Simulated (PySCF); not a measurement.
# One shape, several levels: C2H6S (ethanethiol)

Wanted: a comparison of 6 runs (M06-2X/def2-SVPD, SVWN5/def2-SVPD, r2SCAN/def2-SVPD, revPBE/def2-SVPD, wB97X/def2-SVPD, CCSD(T)/def2-SVPD) of C2H6S (ethanethiol). 

The results are computed with PySCF 2.14.0.

## Step 1: The system as given

C2H6S has 9 atoms, charge 0, and is taken as a singlet. As SMILES, `CCS`. Geometry: relaxed at PBE0-D4/def2-TZVP. This is one conformer, not always the lowest.

Bond lengths: C1–C2 1.514 Å, C2–S3 1.813 Å, C1–H4 1.091 Å, C1–H5 1.094 Å, C1–H6 1.093 Å, C2–H7 1.093 Å, C2–H8 1.092 Å, S3–H9 1.343 Å. Some angles: C1–C2–S3 114.1°, C1–C2–H7 110.8°, C1–C2–H8 111.5°, S3–C2–H7 104.0°, S3–C2–H8 109.1°, C2–C1–H4 111.0°, C2–C1–H5 110.6°, C2–C1–H6 111.0°, C2–S3–H9 96.8°, H7–C2–H8 106.9°.

## Step 2: The energy at M06-2X/def2-SVPD (run 1)

start.xyz

```xyz
9
C2H6S
C     -0.681060     0.352580    -0.582130
C      0.639520    -0.221900    -0.114960
S      0.539160    -1.132170     1.449440
H     -1.434960    -0.430450    -0.679020
H     -0.564240     0.844440    -1.552390
H     -1.058220     1.094540     0.125580
H      1.015160    -0.960450    -0.827390
H      1.403980     0.552440    -0.028340
H      0.140660    -0.099050     2.209210
```

run.py

```python
# CCS
from pyscf import gto, dft

mol = gto.M(
    atom='start.xyz',
    basis='def2-svpd',
    charge=0,
    verbose=3,
    max_memory=1860,
)

ks = dft.RKS(mol)
ks.xc = 'm06-2x'
ks.conv_tol = 1e-10
ks.grids.level = 5
ks.kernel()
if not ks.converged:
    ks = ks.newton().run(ks.mo_coeff, ks.mo_occ)

e_tot = ks.e_tot
print(f'total energy: {e_tot:.8f} hartree')
```

Launch:

```sh
$ OMP_NUM_THREADS=1 python run.py
```

Log:

```text
converged SCF energy = -477.77259118703
total energy: -477.77259119 hartree
```

It took 48 s on 1 thread of Arm Neoverse V2, shared host; peak memory 0.65 GiB.

## Step 3: The energy at SVWN5/def2-SVPD (run 2)

input.py

```python
from pyscf import gto, dft

mol = gto.M(
    atom='''
C     -1.287017     0.666280    -1.100066
C      1.208518    -0.419330    -0.217243
S      1.018865    -2.139491     2.739045
H     -2.711681    -0.813433    -1.283162
H     -1.066259     1.595760    -2.933592
H     -1.999746     2.068381     0.237312
H      1.918374    -1.814987    -1.563540
H      2.653138     1.043960    -0.053555
H      0.265809    -0.187177     4.174802
''',
    charge=0,
    verbose=3,
    basis='def2-svpd',
    spin=0,
    unit='bohr',
    max_memory=1860,
)

mf = dft.RKS(mol)
mf.xc = 'svwn'
mf.conv_tol = 1e-10
mf.grids.level = 5
mf.kernel()
if not mf.converged:
    mf = mf.newton().run(mf.mo_coeff, mf.mo_occ)

e_final = mf.e_tot
print('E = %.10f Eh' % e_final)
```

Launch:

```sh
$ OMP_NUM_THREADS=1 python input.py
```

Log:

```text
converged SCF energy = -475.701348265904
E = -475.7013482659 Eh
```

Run time: 15 s. Hardware: 1 thread of Arm Neoverse V2, shared host; peak memory 0.42 GiB.

Runs 3 to 5 aren't shown in full; the table further down has their settings and results.

## Step 4: A single-point energy at CCSD(T)/def2-SVPD (run 6)

job.py

```python
from pyscf import gto, scf, cc

system = gto.M(
    atom=[
    ('C', (-0.681060, 0.352580, -0.582130)),
    ('C', (0.639520, -0.221900, -0.114960)),
    ('S', (0.539160, -1.132170, 1.449440)),
    ('H', (-1.434960, -0.430450, -0.679020)),
    ('H', (-0.564240, 0.844440, -1.552390)),
    ('H', (-1.058220, 1.094540, 0.125580)),
    ('H', (1.015160, -0.960450, -0.827390)),
    ('H', (1.403980, 0.552440, -0.028340)),
    ('H', (0.140660, -0.099050, 2.209210)),
],
    verbose=3,
    basis='def2-svpd',
    charge=0,
    spin=0,
    max_memory=1860,
)

calc0 = scf.RHF(system)
calc0.conv_tol = 1e-10
calc0.kernel()
if not calc0.converged:
    calc0 = calc0.newton().run(calc0.mo_coeff, calc0.mo_occ)

mycc = cc.CCSD(calc0, frozen=7)
mycc.kernel()
e_t = mycc.ccsd_t()
e_final = mycc.e_tot + e_t
print('E(%s) = %.9f' % ('CCSD(T)', e_final))
```

Launch:

```sh
$ OMP_NUM_THREADS=1 python job.py
```

Log:

```text
converged SCF energy = -476.585189885517
E(CCSD) = -477.082845270341  E_corr = -0.4976553848241027
CCSD(T) correction = -0.0161452424094597
E(CCSD(T)) = -477.098990513
```

It took 65 s on 1 thread of Arm Neoverse V2, shared host; peak memory 0.93 GiB.

## Step 5: The series

| run | level | integration grid | frozen core orbitals | energy (Eh) | dipole moment (D) of the reference | HOMO energy (eV) | LUMO energy (eV) | wall time |
| --- | --- | --- | --- | --- | --- | --- | --- | --- |
| 1 | M06-2X/def2-SVPD | 5 | – | -477.772591 | 1.74 | -8.00 | 0.75 | 48 s |
| 2 | SVWN5/def2-SVPD | 5 | – | -475.701348 | 1.74 | -5.68 | -0.68 | 15 s |
| 3 | r2SCAN/def2-SVPD | 5 | – | -477.758485 | 1.77 | -5.84 | -0.06 | 47 s |
| 4 | revPBE/def2-SVPD | 5 | – | -477.743054 | 1.71 | -5.56 | -0.51 | 22 s |
| 5 | wB97X/def2-SVPD | 5 | – | -477.818412 | 1.77 | -9.23 | 2.18 | 32 s |
| 6 | CCSD(T)/def2-SVPD | – | 7 | -477.098991 | 1.83 | -9.68 | 2.47 | 65 s |

## Step 6: Outcome

```
                                          quantity          value
                               run 6: total energy  -477.09899 Eh
       run 6: dipole moment (Hartree–Fock density)         1.83 D
        run 6: HOMO energy (Hartree–Fock orbitals)       -9.68 eV
        run 6: LUMO energy (Hartree–Fock orbitals)        2.47 eV
      run 6: HOMO–LUMO gap (Hartree–Fock orbitals)       12.15 eV
run 6: correlation energy (7 core orbitals frozen)     -513.8 mEh
                             run 6: (T) correction     -16.15 mEh
                              run 6: T1 diagnostic          0.009
```

In words: Over runs 1, 2, 3, 4, 5 the dipole moment (its size) runs from 1.71 D (revPBE/def2-SVPD) to 1.77 D (r2SCAN/def2-SVPD). Over runs 1, 2, 3, 4, 5 the HOMO–LUMO gap runs from 5.00 eV (SVWN5/def2-SVPD) to 11.41 eV (wB97X/def2-SVPD). Totals of different functionals can't be ranked against each other. All runs together took 3.8 min, the longest 65 s.
